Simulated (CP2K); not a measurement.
**C2HF2S− (SMILES F/C=C(/F)[S-]) at PM6**

Aim: the vertical ionisation energy of C2HF2S− at PM6, from 2 runs. 

The calculation is run with CP2K 2026.2.

2 further runs of the same task are left out: 2 that didn't finish.

## (1) The system as given

C2HF2S− has 6 atoms, charge -1, and is taken as a singlet. As SMILES, `F/C=C(/F)[S-]`. The shape is that of a GFN2-xTB optimisation.

Bond lengths: F1–C2 1.371 Å, C2–C3 1.344 Å, C3–F4 1.404 Å, C3–S5 1.674 Å, C2–H6 1.080 Å. Angles: F1–C2–C3 123.5°, C2–C3–F4 110.6°, C2–C3–S5 132.4°, F4–C3–S5 117.0°, F1–C2–H6 112.3°, C3–C2–H6 124.2°.

## (2) A single-point energy at PM6

File qs.inp:

```
&GLOBAL
  PROJECT qs
  RUN_TYPE ENERGY
  PRINT_LEVEL MEDIUM
&END GLOBAL

&FORCE_EVAL
  METHOD QS
  &DFT
    CHARGE -1
    MULTIPLICITY 1
    &QS
      METHOD PM6
      EPS_DEFAULT 1.0E-10
      &SE
        &COULOMB
          CUTOFF [angstrom] 50
          RC_RANGE [angstrom] 0
        &END COULOMB
        &EXCHANGE
          CUTOFF [angstrom] 50
          RC_RANGE [angstrom] 0
        &END EXCHANGE
      &END SE
    &END QS
    &POISSON
      PERIODIC NONE
      POISSON_SOLVER ANALYTIC
    &END POISSON
    &SCF
      SCF_GUESS ATOMIC
      EPS_SCF 1.0E-07
      MAX_SCF 80
      ADDED_MOS 8
      &DIAGONALIZATION
        ALGORITHM STANDARD
      &END DIAGONALIZATION
      &MIXING
        METHOD DIRECT_P_MIXING
        ALPHA 0.4
      &END MIXING
    &END SCF
    &PRINT
      &MOMENTS
        PERIODIC F
        REFERENCE COM
        MAX_MOMENT 1
      &END MOMENTS
      &MO ON
        ENERGIES T
        OCCUPATION_NUMBERS T
        NDIGITS 6
        &EACH
          QS_SCF 0
        &END EACH
        ADD_LAST NUMERIC
      &END MO
      &HIRSHFELD OFF
      &END HIRSHFELD
    &END PRINT
  &END DFT
  &SUBSYS
    &CELL
      ABC [angstrom] 14.8 13.7 15.6
      PERIODIC NONE
    &END CELL
    &COORD
      F     -1.377520     0.816470     0.919160
      C     -0.253040     0.073510     0.665410
      C      0.262040    -0.095580    -0.564130
      F      1.410710    -0.900770    -0.513180
      S     -0.207850     0.461130    -2.070860
      H      0.165650    -0.354770     1.563600
    &END COORD
    &TOPOLOGY
      &CENTER_COORDINATES
      &END CENTER_COORDINATES
    &END TOPOLOGY
  &END SUBSYS
&END FORCE_EVAL
```

Launch:

```
$ OMP_NUM_THREADS=1 cp2k.psmp qs.inp > qs.out
```

Output:

```text
CP2K| version string:                                       CP2K version 2026.2
[...]
 GLOBAL| Method name                                                        CP2K
[...]
 GLOBAL| Run type                                                         ENERGY
[...]
                             - Atoms:                                          6
[...]
                             - Spherical basis functions:                     26
[...]
 Number of electrons:                                                         30
[...]
     1 P_Mix/Diag. 0.40E+00    0.0     0.66277386       -46.0749328035 -4.61E+01
[...]
    31 DIIS/Diag.  0.11E-06    0.0     0.00000009       -50.5844515467 -4.26E-14
  *** SCF run converged in    31 steps ***
  Core-core repulsion energy [eV]:                           1934.53733987155920
  Core Hamiltonian energy [eV]:                             -2290.77458467316001
  Two-electron integral energy [eV]:                        -2040.47136681847951
  Electronic energy [eV]:                                   -3311.01026808239976
  Total energy [eV]:                                        -1376.47292821084056
  Atomic reference energy [eV]:                              1371.30631627447451
  Heat of formation [kcal/mol]:                              -119.14491112726068
[...]
 SE_DIPOLE| Moment [Debye]         -0.52028720       0.92563208      -3.69323439
 SE_DIPOLE| Derivative [a.u.]       0.00000000       0.00000000       0.00000000
 ENERGY| Total FORCE_EVAL ( QS ) energy [hartree]            -50.584451546707868
[...]
```

It took 0.24 s on 1 thread of Arm Neoverse V2, shared host.

## (3) Doublet neutral C2HF2S, same level

File run.inp:

```
&GLOBAL
  PROJECT_NAME run
  RUN_TYPE ENERGY
  PRINT_LEVEL MEDIUM
&END GLOBAL

&FORCE_EVAL
  METHOD QUICKSTEP
  &DFT
    CHARGE 0
    MULTIPLICITY 2
    LSD T
    &QS
      METHOD PM6
      EPS_DEFAULT 1.0E-10
      &SE
        &COULOMB
          CUTOFF [angstrom] 50
          RC_RANGE [angstrom] 0
        &END COULOMB
        &EXCHANGE
          CUTOFF [angstrom] 50
          RC_RANGE [angstrom] 0
        &END EXCHANGE
      &END SE
    &END QS
    &POISSON
      PERIODIC NONE
      POISSON_SOLVER ANALYTIC
    &END POISSON
    &SCF
      SCF_GUESS ATOMIC
      EPS_SCF 1.0E-07
      MAX_SCF 30
      &OT ON
        MINIMIZER DIIS
        PRECONDITIONER FULL_SINGLE_INVERSE
      &END OT
      &OUTER_SCF
        EPS_SCF 1.0E-07
        MAX_SCF 5
      &END OUTER_SCF
    &END SCF
    # extra output
    &PRINT
      &MOMENTS
        PERIODIC F
        REFERENCE COM
        MAX_MOMENT 1
      &END MOMENTS
      &MO_CUBES
        NLUMO 3
        NHOMO -1
        WRITE_CUBE F
      &END MO_CUBES
      &HIRSHFELD OFF
      &END HIRSHFELD
    &END PRINT
  &END DFT
  &SUBSYS
    &CELL
      ABC [angstrom] 14.8 13.7 15.6
      PERIODIC NONE
    &END CELL
    &COORD
      F     -1.377520     0.816470     0.919160
      C     -0.253040     0.073510     0.665410
      C      0.262040    -0.095580    -0.564130
      F      1.410710    -0.900770    -0.513180
      S     -0.207850     0.461130    -2.070860
      H      0.165650    -0.354770     1.563600
    &END COORD
    &TOPOLOGY
      &CENTER_COORDINATES
      &END CENTER_COORDINATES
    &END TOPOLOGY
  &END SUBSYS
&END FORCE_EVAL
```

Launch:

```
$ OMP_NUM_THREADS=1 cp2k.psmp -i run.inp > run.out 2>&1
```

Output:

```text
CP2K| version string:                                       CP2K version 2026.2
[...]
 GLOBAL| Method name                                                        CP2K
[...]
 GLOBAL| Run type                                                         ENERGY
[...]
                             - Atoms:                                          6
[...]
                             - Spherical basis functions:                     26
[...]
 Number of electrons:                                                         15
[...]
     1 OT DIIS     0.80E-01    0.0     0.17120124       -45.8168670088 -4.58E+01
[...]
    19 OT DIIS     0.80E-01    0.0     0.00000007       -50.4688007215 -2.04E-11
  *** SCF run converged in    19 steps ***
  Core-core repulsion energy [eV]:                           1934.53733987155920
  Core Hamiltonian energy [eV]:                             -2242.58271227350497
  Two-electron integral energy [eV]:                        -2130.56107362100011
  Electronic energy [eV]:                                   -3307.86324908400502
  Total energy [eV]:                                        -1373.32590921244605
  Atomic reference energy [eV]:                              1371.30631627447451
  Heat of formation [kcal/mol]:                               -46.57292323702291
[...]
 SE_DIPOLE| Moment [Debye]          0.12499325       0.06460698      -0.98463183
 SE_DIPOLE| Derivative [a.u.]       0.00000000       0.00000000       0.00000000
 *** WARNING in qs_scf_post_se.F:140 :: Printing of MO cube files not ***
 *** implemented for Semi-Empirical method.                           ***
 ENERGY| Total FORCE_EVAL ( QS ) energy [hartree]            -50.468800721487661
[...]
```

It took 1.3 s on 1 thread of Arm Neoverse V2, shared host.

## (4) What came out

Level: PM6.

| quantity | value |
| --- | --- |
| singlet C2HF2S−: total energy | -50.58445 Eh |
| singlet C2HF2S−: HOMO energy | -3.60 eV |
| singlet C2HF2S−: LUMO energy | 5.30 eV |
| singlet C2HF2S−: HOMO–LUMO gap | 8.90 eV |
| singlet C2HF2S−: heat of formation | -119.1 kcal/mol |
| doublet neutral C2HF2S: total energy | -50.46880 Eh |
| doublet neutral C2HF2S: dipole moment | 0.99 D |
| doublet neutral C2HF2S: heat of formation | -46.6 kcal/mol |
| vertical detachment energy (to the doublet neutral) | 3.147 eV |

In words: Removing an electron at fixed nuclei costs 3.15 eV (73 kcal/mol).
